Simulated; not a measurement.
Stretching the C1–C2 bond in C2H4 (SMILES C=C) (multiplicity 1 held, fragments rigid). Energies count from the point at 1.325 Å.
Geometry at that point (charge 0, multiplicity 1):
```xyz
6

C     -0.66203    -0.00498    -0.01849
C      0.66203     0.00498     0.01849
H     -1.23919     0.91177    -0.00780
H     -1.22385    -0.93029    -0.06098
H      1.23919    -0.91177     0.00780
H      1.22385     0.93029     0.06098
```

R- and RO- levels are restricted; in cc, def2 and unpolarised 6-31G sets they are followed outwards from rest. U- levels take the lowest unrestricted solution at each point, which mixes spins at long bonds. Curves can end on different states.

Frozen-core correlation.

Run with an electronic-structure code. Each number belongs to the level named beside it.

Q: One of these levels gives 5.286 eV for the energy at R = 4.239 Å. Which?
A) R-SCS-MP2/cc-pVDZ
B) U-HF/cc-pVDZ
C) U-MP2/cc-pVDZ

A: B, U-HF/cc-pVDZ. The others give 7.696 (U-MP2/cc-pVDZ), 0.997 (R-SCS-MP2/cc-pVDZ)

Doubts at one or more of the structures used: a spin-contaminated determinant (U-HF/cc-pVDZ, U-MP2/cc-pVDZ); a restricted determinant that unrestricted orbitals would lower (R-SCS-MP2/cc-pVDZ).
